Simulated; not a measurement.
Input file:

```yaml
crystal:
  periodic: [false, false, false]
  atoms:
    - {symbol: Si, position_ang: [0.000000, 0.000000, 0.000000]}
    - {symbol: As, position_ang: [0.000000, 0.000000, 2.871000]}
basis:
  gaussian: {orbitals: 6-31G}
total_charge: 1
hamiltonian: {pseudopotentials: {relativity: scalar}}
correlation: {method: fic_mrcisd_q_relaxed, electrons: outside_noble_gas, active_space: {window: {electrons: 4, orbitals: 2}, states: [{multiplicity: 1, weights: [1, 0.5, 1]}], root: 1}}
```

```sh
$ dft run in.yaml --threads 1 --pin off --events-out ev --progress --plain --max-ram 2393MiB
```

The program prints:

```
668 factors; integrals over basis functions are off by at most 5.4e-8 eV
mean field evaluation 1: about -69186.1355 eV, gradient 1.9e1 eV
mean field evaluation 2: about -69186.1514 eV, gradient 1.9e1 eV
mean field evaluation 4: about -69187.7766 eV, gradient 1.4e0 eV
mean field evaluation 8: about -69187.8542 eV, gradient 4.8e-1 eV
mean field evaluation 16: about -69175.0767 eV, gradient 2.3e1 eV
mean field evaluation 32: about -69180.0772 eV, gradient 3.2e1 eV
mean field evaluation 64: about -69185.4251 eV, gradient 9.7e-2 eV
mean field evaluation 96: about -69186.4437 eV, gradient 6.6e0 eV
mean field -69187.87030909 eV, -2542.6073366361 hartree, gradient 3.9e-6 eV, S^2 0.000000; 6 other end points of the search recorded, 0 dependent functions left out; unrestricted orbitals would lower it
reference -69187.87030909 eV, -2542.6073366361 hartree; 23, 23 occupied and 19, 19 virtual orbitals, 668 factors
Error: 3 states are sought, and the space of determinants holds 1 states of this symmetry and spin
```

The run gave no result to rely on (stopped by an error).

Ran on 1 thread of Intel Xeon Platinum 8488C, shared host: 1.5 s wall, 0.19 GiB peak host memory.
